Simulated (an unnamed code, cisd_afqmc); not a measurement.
Barrier from CH2O (formaldehyde, SMILES C=O) + H (doublet) to the saddle point below; geometries are wB97X-D3(BJ)/def2-SVP stationary points, and the saddle point found need not be the lowest.
```
C
O 1 1.2305
H 1 1.1113 2 121.47
H 1 1.1113 3 116.87 2 177.98
H 2 1.5172 1 121.08 3 93.90
```
Charge 0, spin multiplicity 2.

Total energies in hartree (unnamed code, AFQMC by cisd_afqmc). Radicals and triplets start from unrestricted determinants; spin-orbit coupling is neglected. Correlated methods leave the cores frozen. No relativity. AFQMC is phaseless with a CISD trial state; ± is one standard error, without the phaseless bias. Outlying blocks are dropped, and bars are widened where a walk drifts. Over all cases where full CI ran beside it in this data, AFQMC minus full CI had a median of +0.1 mEh and passed +0.4 mEh in a tenth of the cases. For partners of very few electrons the exact lower level stands in for a higher one. The UHF reference of CH3O (saddle point or complex, doublet) is spin-contaminated (<S^2> up to 0.20 over the pure value in the sets run).

| species | HF/cc-pVTZ | CCSD(T)/cc-pVTZ | HF/cc-pVQZ | CCSD(T)/cc-pVQZ | AFQMC/CISD/cc-pVTZ |
|---|---|---|---|---|---|
| 1: CH2O (SMILES C=O) | -113.91139 | -114.33349 | -113.92038 | -114.36864 | -114.33431 ± 0.00026 |
| 2: H (doublet) | -0.49981 | -0.49981 | -0.49995 | -0.49995 | -0.49981 |
| 3: CH3O (complex or saddle point, doublet) | -114.38643 | -114.81587 | -114.39559 | -114.85195 | -114.81742 ± 0.00028 |

Question: Work out the barrier height (electronic, no zero-point energy) in kcal/mol: take Hartree-Fock from cc-pVQZ, extrapolate the CCSD(T) correlation energy as X^-3 (X = 3, 4), and add AFQMC/CISD - CCSD(T) in cc-pVTZ. 1 hartree = 627.51 kcal/mol.

Answer: 
Species 1: correlation (64·(-0.44826) - 27·(-0.42210))/37 = -0.46735; step -0.00082; E1 = -113.92038 + (-0.46735) + (-0.00082) = -114.38855
Species 2: correlation (64·(0.00000) - 27·(0.00000))/37 = 0.00000; step +0.00000; E2 = -0.49995 + (0.00000) + (+0.00000) = -0.49995
Species 3: correlation (64·(-0.45636) - 27·(-0.42944))/37 = -0.47600; step -0.00155; E3 = -114.39559 + (-0.47600) + (-0.00155) = -114.87314
-1·E1 -1·E2 +1·E3 = 0.01536 hartree = 9.6 ± 0.3 kcal/mol. The bar is the root of the summed squares.
